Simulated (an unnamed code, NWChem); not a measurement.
**Worked example: the enthalpy of C3H6O → CO + C2H6**

Species: C3H6O (oxetane) `C1COC1`, singlet; CO (carbon monoxide), singlet; C2H6 (ethane) `CC`, singlet. 

Shapes, held fixed at every level: PBE0-D4/def2-TZVP. Programs: NWChem 7.3.0. The zero-point and thermal terms to 298 K, harmonic and unscaled (PBE0-D4/def2-TZVP), stand in the table.

At HF/def2-SVP; 1 Eh = 2625.50 kJ/mol:

```
species  energy (Eh)  H(298 K) − E (kJ/mol)  tabulated ΔfH (kJ/mol)
  C3H6O  -191.764912                  242.4                   -80.5
     CO  -112.646415                   22.1                  -110.5
   C2H6   -79.174998                  207.7                   -83.8
```

Problem. Work out the reaction enthalpy at 298 K from the calculation and from the table of heats.

Solution. 
1. Electronic: (-112.646415) + (-79.174998) − [(-191.764912)] = -0.056501 Eh = -148.3 kJ/mol.
2. Zero-point and thermal: (22.1) + (207.7) − [(242.4)] = -12.6 kJ/mol.
3. Computed ΔH = -160.9 kJ/mol.
4. From the heats of formation (Active Thermochemical Tables, CRC Handbook of Chemistry and Physics): (-110.5) + (-83.8) − [(-80.5)] = -113.8 kJ/mol.
5. Computed less tabulated: -47.1 kJ/mol. Tabulated heats carry uncertainties of their own.
